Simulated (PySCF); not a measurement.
**A barrier at the coupled-cluster level**

Start structure (CH₄FNOS, singlet), relaxed at PBE0-D4/def2-TZVP:

```
9
angstrom
H -0.8668 0.7014 -1.0241
O -0.7776 -0.2326 -0.7249
C 0.1358 -0.3114 0.2181
N 0.2989 -1.5559 0.6613
S 1.0142 0.9793 0.8195
H 0.0485 2.1768 -0.4271
F -0.6032 2.3587 -1.1275
H 0.9705 -1.7381 1.3833
H -0.2495 -2.3048 0.2739
```

The step: CH₃NOS ([NH2][C]([OH])[S]) + HF → CH₃NOS ([NH2][C]([O])[SH]) + HF; bonds formed: H1–F7, S5–H6; bonds broken: H1–O2, H6–F7. Computed with PySCF 2.14 with density fitting (its default auxiliary sets; JK sets also for MP2 and CCSD(T)) (basis: def2-TZVPP and def2-QZVPP); correlated methods freeze the cores. Extrapolation: Hartree–Fock as exp(−7.88 √X), correlation as X^−2.97. Energies below are by CCSD(T) at an estimated basis limit (MP2 extrapolated from triple and quadruple zeta, plus CCSD(T) − MP2 in triple zeta).

**Question.** What are the electronic barrier and the energy of the step, from the start structure to the end structure? (Judge from chemistry; the value comes from the calculation.)

**Answer.** By the calculation: Barrier 10.63 kcal/mol; step energy -0.32 kcal/mol (downhill); reverse barrier, their difference, 10.96 kcal/mol. Barrier and step energy count from the start structure, the reverse barrier from the end structure.

The saddle point: One imaginary mode of 1110i cm⁻¹.
```json
{"pair": "H1–F7", "start (Å)": "1.68", "saddle (Å)": "1.19", "end (Å)": "0.96"}
{"pair": "S5–H6", "start (Å)": "1.98", "saddle (Å)": "1.51", "end (Å)": "1.35"}
{"pair": "H1–O2", "start (Å)": "0.98", "saddle (Å)": "1.15", "end (Å)": "1.56"}
{"pair": "H6–F7", "start (Å)": "0.97", "saddle (Å)": "1.29", "end (Å)": "2.04"}
```

Zero-point energy (harmonic, PBE0-D4): ZPE is 38.86 kcal/mol at the start and 35.18 kcal/mol at the saddle, so the barrier goes from 10.63 to 6.95 kcal/mol.

First-order rate constant out of the start structure at 298 K by transition-state theory, with harmonic vibrational free energies alone and no tunnelling: ΔA‡ = 7.50 kcal/mol, so k = (kB T/h) exp(−ΔA‡/kB T) ≈ 10^7 s⁻¹ (an order of magnitude at best: rotation, the number of equivalent paths and anharmonicity are left out).

T1 diagnostic: at most 0.016.

Labels in which every atom is bracketed show which atoms are joined, not bond orders.

For scale, one of the runs: CCSD(T)/def2-TZVPP, 222 basis functions, launched by `OMP_NUM_THREADS=4 python run.py`. Hardware: 4 CPU threads of an Arm Neoverse V1, shared host. Wall time 17 min; peak host memory 4.4 GiB.
